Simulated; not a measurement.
Program: an electronic-structure code.

input.yaml

```yaml
crystal:
  periodic: [false, false, false]
  atoms:
    - { symbol: Si, position_ang: [-0.5994, -0.3796, -0.3601] }
    - { symbol: H, position_ang: [0.9249, -1.0045, 0.5403] }
    - { symbol: H, position_ang: [-0.1163, -1.0506, -1.5586] }
    - { symbol: H, position_ang: [-1.4229, -1.0898, 0.6078] }
    - { symbol: H, position_ang: [-1.4642, 0.7018, -0.863] }
    - { symbol: H, position_ang: [1.2903, -0.1198, 0.7442] }
    - { symbol: O, position_ang: [0.7102, 0.9889, 0.4521] }
    - { symbol: H, position_ang: [0.6774, 1.9536, 0.4373] }
magnetization:
  spin_polarized: true
basis:
  gaussian: { orbitals: def2-SVP }
hamiltonian:
  xc: lda
md:
  timestep: -0.5
  n_steps: 25
  ensemble: nve
  temperature: 300.0
  initial_velocities: maxwell_boltzmann
  seed: 77085
```

Run as:

```bash
$ dft run input.yaml --threads 1 --pin off --max-ram 2048MiB --backend cpu --events-out ev --progress --plain --runs-dir out
```

Does this input run?

The program refused the input.

```
Error: invalid value for `md.timestep`: must be finite and > 0; got -0.5 fs
```

Timing: the LDA/def2-SVP dynamics run behind this (8 atoms in its input) lasted 0.03 s of wall time on one thread of Arm Neoverse V1. The host was shared, so the time is rough. The program was a development build.
